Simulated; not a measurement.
Someone proposes this structure and relaxes it. Methane (intended: SMILES C), every atom displaced at random, sigma 0.10 A.

```xyz
5

C     -0.0147    -0.0239    -0.0458
H     -0.6885    -0.1548    -0.7551
H     -0.0048     1.1357     0.0996
H     -0.3345    -0.2508     0.8100
H      1.0424    -0.7063    -0.1088
```
Charge 0, spin multiplicity 1.

Method: frozen-core MP2/6-31G*, restricted.

After 5 energy evaluations the energy has fallen by 36.0 kcal/mol and the intended bonds are there. The end point (Td): minimum.

Final geometry:
```xyz
5

C      0.0000     0.0000     0.0000
H     -0.6812    -0.2258    -0.8205
H      0.1694     1.0758     0.0460
H     -0.4371    -0.3395     0.9391
H      0.9489    -0.5105    -0.1646
```

Bonds are judged by distance (1.2 times the sum of covalent radii, 1.32 for bridging hydrogen, 1.5 where pieces are held stiffly; atoms across a flat four-ring of two O, N, S or halogen bridges, and doubly bridged s-block atoms, are not joined).
